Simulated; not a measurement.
A run for the program: R-PBE0/def2-TZVPPD on PH3 (SMILES P) with ghost functions. Files ending in .json are basis or fitting sets from the Basis Set Exchange.

Input:
```yaml
crystal:
  periodic: [false, false, false]
  atoms:
    - {symbol: P, position_ang: [0.03315098, -0.67018593, 2.95051551]}
    - {symbol: H, position_ang: [0.98565419, -1.70724421, 2.99417304]}
    - {symbol: H, position_ang: [0.52281958, 0.09611153, 4.02640972]}
    - {symbol: H, position_ang: [-1.00975906, -1.32777077, 3.63204773]}
basis:
  gaussian:
    orbitals: def2-TZVPPD.json
    ghost_atoms:
      - {symbol: Ga, position_ang: [-0.46139918, 0.48939567, 0.71029416]}
      - {symbol: H, position_ang: [-1.53944779, 1.49701782, 1.26561849]}
      - {symbol: H, position_ang: [-0.95067189, -0.79867936, -0.05584908]}
      - {symbol: H, position_ang: [1.00394424, 1.01247660, 0.45527909]}
hamiltonian:
  xc: {name: PBE0}
scf: {lower_state_search: off}
```

The log:

```
WARN dft: RAYON_NUM_THREADS=2 ignored (pool sized by the plan → 2); use --threads N
Functional definition: PBE0
these checks for a lower state are left out or cut short: stability, starts, cluster_reference, orbital_swaps, neighbouring_geometries, increment
integrals: 0.12 GiB planned
1043 factors; their error is unknown
mean field: 0.94 GiB planned
mean field evaluation 1: about -9333.5285 eV, gradient 1.1e1 eV
mean field evaluation 2: about -9333.7453 eV, gradient 8.4e0 eV
mean field evaluation 4: about -9333.9126 eV, gradient 2.4e-1 eV
mean field evaluation 8: about -9333.9292 eV, gradient 3.1e-2 eV
mean field -9333.92923206 eV, -343.0155725139 hartree, gradient 7.8e-7 eV, S^2 0.000000; 0 other end points of the search recorded, 0 dependent functions left out
reference -9333.92926653 eV, -343.0155737806 hartree; 9, 9 occupied and 195, 195 virtual orbitals, 1043 factors
Total energy: -9333.92926653 eV, -343.0155737806 hartree
Checks for a lower state left out: stability, starts, cluster_reference, orbital_swaps, neighbouring_geometries, increment
```

The run converged.

Cost: very roughly 1.8 core-seconds.
